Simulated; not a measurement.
Diatomic SiH, multiplicity 2 (the spin of the measured ground state).

D_e counts from the fitted minimum to each atom's lowest state at the same level, without counterpoise.

Cores are frozen in the correlated methods.

Codes used: unnamed code (Gaussian basis) for Hartree–Fock, density functionals and correlated methods. Each number belongs to the level named beside it.

| level | bond energy D_e (eV) |
|---|---|
| SVWN5/def2-TZVPP | [?] |
| r2SCAN/def2-TZVPP | 3.130 |
| B3LYP/def2-TZVPP | 3.250 |
| PBE0/def2-TZVPP | 3.097 |
| BHLYP/def2-TZVPP | 3.197 |
| wB97X-V/def2-TZVPP | 3.249 |
| CCSD/def2-TZVPP | 3.102 |
| CCSD/def2-QZVPP | 3.154 |
| CCSD(T)/def2-TZVPP | 3.117 |

Task: Complete the blanks.

Result: 
- SVWN5/def2-TZVPP, bond energy D_e (eV): 3.490

The program is a code for electronic structure.
